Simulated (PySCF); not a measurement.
Mapped SMILES: `[CH3:1][CH:2]([CH3:3])[C:4]([NH2:5])=[O:6]` (H(Xn): hydrogen on atom n). Ha(N5) is cis to the C=O or C=S heteroatom; Hb(N5) is trans to the C=O or C=S heteroatom.

Geometry: PBE0-D3(BJ)/def2-TZVP; GIAO shifts from PySCF 2.14, gas phase, non-relativistic, averaged over equivalent atoms.

At wB97X-D/pcSseg-2 (342 basis functions, 66 s wall time on 1 thread of an Arm Neoverse V1, shared host):
```csv
atoms,δ (ppm)
C4,187.8
C2,41.1
C1/C3,22.4
N5,110.6
O6,391.3
Hb(N5),4.89
Ha(N5),4.52
H(C2),2.01
H(C1)/H(C3),1.12
```

Chemical shifts δ = σref − σ; TMS for $^{13}$C (186.29 ppm), $^{1}$H (31.63 ppm); NH3 for $^{15}$N (262.16 ppm); $^{17}$O (328.24 ppm) vs H2O, all at this level.

Estimate the result of repeating the calculation with KT3/pcSseg-2.

Answers


```csv
atoms,δ at KT3/pcSseg-2,change
C4,171.0,-16.8
C2,40.2,-0.9
C1/C3,22.9,+0.5
N5,107.0,-3.6
O6,359.8,-31.5
Hb(N5),4.93,+0.04
Ha(N5),4.41,-0.11
H(C2),2.22,+0.21
H(C1)/H(C3),1.13,+0.01
```

Chemical shifts δ = σref − σ; $^{13}$C (σref 183.24), $^{1}$H (σref 31.63) against TMS; $^{15}$N (σref 261.05) vs NH3; $^{17}$O (σref 325.30) vs H2O, all at this level.

The largest change is at O6 (amide-type carbonyl oxygen). Cost: 342 basis functions, 80 s wall time on 1 thread of an Arm Neoverse V1, shared host. The order of the carbon signals is the same at both levels.

Hydrogen bonding in solution deshields acid and N–H amide carbonyl carbons by as much as 10 ppm beyond these values. Unscaled 17O shifts of doubly bonded oxygen tend to come out too high, by tens of ppm or more. Experimental scales use liquid or dissolved standards, which lie at an offset from isolated NH3 (liquid NH3: subtract about 20 ppm) and H2O (liquid H2O: subtract about 36 ppm).
